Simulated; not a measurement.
Species: CF2, charge 0, multiplicity 1. SMILES: F[C]F
Geometry from a B3LYP-D3(BJ)/def2-TZVP optimisation:
```xyz
3

F     -1.0201    -0.2528     0.0305
C     -0.0313     0.5961     0.0011
F      1.0410    -0.1446    -0.0312
```

Property: atomisation energy (electronic, to ground-state atoms), in kcal/mol. Cores are frozen in the correlated levels unless marked. Open shells are spin-unrestricted. Spin-orbit coupling is left out. No relativistic terms. The coupled-cluster limit lacks core correlation, which all-electron functionals hold. CBS marks a two-point X^-3 extrapolation of the correlation energy; Hartree-Fock from the larger set.

The Hartree-Fock reference is unstable (checked in the largest basis), which strains HF and MP2. 

```
level                                        program  atomisation energy (kcal/mol)
------------------------------------  --------------  -----------------------------
PBE0-D3(BJ)/def2-TZVP                unnamed + dftd3                            [?]
r2SCANh-D4/def2-TZVPD                unnamed + dftd4                          253.1
LC-wPBE/def2-TZVPD                           unnamed                            [?]
PBE-QIDH/def2-TZVPD                          unnamed                            [?]
CCSD/cc-pVDZ                                 unnamed                          224.8
CCSD(T)/CBS(aug-cc-pVTZ,aug-cc-pVQZ)         unnamed                          258.7
```

### Question
Some entries are withheld; supply them.

### Answer

- PBE0-D3(BJ)/def2-TZVP, atomisation energy (kcal/mol): 258.5
- LC-wPBE/def2-TZVPD, atomisation energy (kcal/mol): 260.6
- PBE-QIDH/def2-TZVPD, atomisation energy (kcal/mol): 252.9
